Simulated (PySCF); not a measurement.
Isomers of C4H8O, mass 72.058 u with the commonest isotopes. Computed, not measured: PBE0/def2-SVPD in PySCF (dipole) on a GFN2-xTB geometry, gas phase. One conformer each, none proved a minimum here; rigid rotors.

Question: Order these by rotational constant B, smallest first.
A. `[CH3:1][CH2:2][C:3]([CH3:4])=[O:5]` with C1–C2–C3–C4 169° (2-butanone)
B. `[CH3:1][CH:2]([CH3:3])[CH:4]=[O:5]` with C1–C2–C4–O5 122°
C. `C1OCC1C`
D. `[CH2:1]1[CH2:2][CH2:3][O:4][CH2:5]1` with C5–C1–C2–C3 36°, C1–C2–C3–O4 -31°, C2–C3–O4–C5 12°, C3–O4–C5–C1 12°
E. `[CH3:1]/[CH:2]=[CH:3]\[CH2:4][OH:5]` with C2–C3–C4–O5 -167°, C3–C4–O5–H 56°

Answer: E (2489 MHz), A (3672 MHz), B (3757 MHz), C (4471 MHz), D (7015 MHz).

Question: Order these by rotational constant A, smallest first.
A. `[CH3:1][CH:2]([CH3:3])[CH:4]=[O:5]` with C1–C2–C4–O5 122° (isobutyraldehyde)
B. `[CH3:1][CH2:2][C:3]([CH3:4])=[O:5]` with C1–C2–C3–C4 169° (2-butanone)
C. `[CH2:1]1[CH2:2][CH2:3][O:4][CH2:5]1` with C5–C1–C2–C3 36°, C1–C2–C3–O4 -31°, C2–C3–O4–C5 12°, C3–O4–C5–C1 12°
D. `C1C(CO1)C`
E. `[CH3:1]/[CH:2]=[CH:3]\[CH2:4][OH:5]` with C2–C3–C4–O5 -167°, C3–C4–O5–H 56° ((Z)-2-buten-1-ol)

Answer: C (7198 MHz), A (7804 MHz), B (9426 MHz), D (10010 MHz), E (15164 MHz).

Question: Order these by rotational constant C, largest first.
A. `[CH3:1]/[CH:2]=[CH:3]\[CH2:4][OH:5]` with C2–C3–C4–O5 -167°, C3–C4–O5–H 56°
B. `CC1COC1`
C. `[CH3:1][CH2:2][C:3]([CH3:4])=[O:5]` with C1–C2–C3–C4 169°
D. `[CH2:1]1[CH2:2][CH2:3][O:4][CH2:5]1` with C5–C1–C2–C3 36°, C1–C2–C3–O4 -31°, C2–C3–O4–C5 12°, C3–O4–C5–C1 12°

Answer: D (4036 MHz), B (3636 MHz), C (2791 MHz), A (2221 MHz).

```csv
SMILES,point group,Ia (u·Å²),Ib (u·Å²),Ic (u·Å²),κ,μa (D),μb (D),μc (D)
CC1COC1,Cs,50.49,113.04,139.00,-0.74,1.94,0.00,0.73
CCC(C)=O,C1,53.61,137.61,181.09,-0.73,0.08,2.94,0.02
C1CCOC1,C2,70.21,72.04,125.22,0.88,1.85,0.01,0.00
C/C=C\CO,C1,33.33,203.08,227.59,-0.96,1.57,0.14,0.94
CC(C)C=O,near Cs,64.76,134.52,177.71,-0.63,2.95,0.01,0.67
```

Time and hardware: 5 timed runs behind this (TDDFT PBE0/def2-SVPD; inputs of 13 atoms) took 14 to 28 s of wall time each (median 18 s), on one thread of Arm Neoverse N1 or Intel Xeon Platinum 8259CL (where recorded). Some hosts were shared with other jobs.
